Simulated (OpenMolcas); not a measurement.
# UHF/STO-3G run of BClF (SMILES F[B]Cl)

Aim: a single-point energy of BClF. 

The results are computed with OpenMolcas 26.06.

2 further runs of the same task are left out: 1 for a known fault of the program, 1 set aside as unsound or not needed.

## Step 1: The molecule

The species is BClF (3 atoms), meant as a doublet with charge 0. SMILES: `F[B]Cl`. One bond was lengthened or shortened from a relaxed shape.

Bond lengths: F1–B2 1.321 Å, B2–Cl3 2.123 Å. Angles: F1–B2–Cl3 118.2°.

## Step 2: The energy at UHF/STO-3G

File step1.input:

```
&GATEWAY
  BasLib = $CurrDir
  BasisSet
  F.STO-3G....
  F1 0.461816 1.483793 0.405578 angstrom
  End of Basis
  BasisSet
  B.STO-3G....
  B2 -0.455304 0.726483 -0.168222 angstrom
  End of Basis
  BasisSet
  Cl.STO-3G....
  Cl3 -0.134740 -1.371190 -0.217610 angstrom
  End of Basis

&SEWARD

&SCF
  UHF
  Spin = 2
  Scramble = 0.25
  PrOrbitals = 1 1
```

The basis set STO-3G is read from a file made from the Basis Set Exchange's data (not shown).

Command:

```bash
$ export MOLCAS_MEM=1860
$ pymolcas step1.input > step1.log
```

The log of the run:

```text
--- Start Module: gateway ---
[...]
--- Stop Module: gateway /rc=_RC_ALL_IS_WELL_ ---
--- Start Module: seward ---
[...]
      Basis functions           19
--- Stop Module: seward /rc=_RC_ALL_IS_WELL_ ---
--- Start Module: scf ---
[...]
       Convergence after  14 Iterations
[...]
::    Total SCF energy                               -576.9786762053
[...]
      Total spin, S                                     0.5055842808
[...]
      Total electronic charge=   31.000000
      Total            charge=   -0.000000
[...]
      Dipole Moment (debye):
      Origin of the operator (angstrom)=   -0.0146   -0.1810   -0.0270
                   X= -5.7795E-01               Y=  3.3501E+00               Z=  4.3350E-02           Total=  3.3999E+00
      Quadrupole Moment (debye*angstrom):
[...]
--- Stop Module: scf /rc=_RC_ALL_IS_WELL_ ---
[...]
```

It took 1.5 s on 1 thread of Arm Neoverse V2, shared host; peak memory 0.37 GiB.

## Step 3: Results

At UHF/STO-3G:

```
                          quantity          value
                      total energy  -576.97868 Eh
                     dipole moment         3.40 D
HOMO energy (highest over α and β)       -8.93 eV
 LUMO energy (lowest over α and β)        4.43 eV
                              ⟨S²⟩          0.761
```

**Reading.** Mulliken charges run from -0.34 on Cl3 to +0.48 on B2.
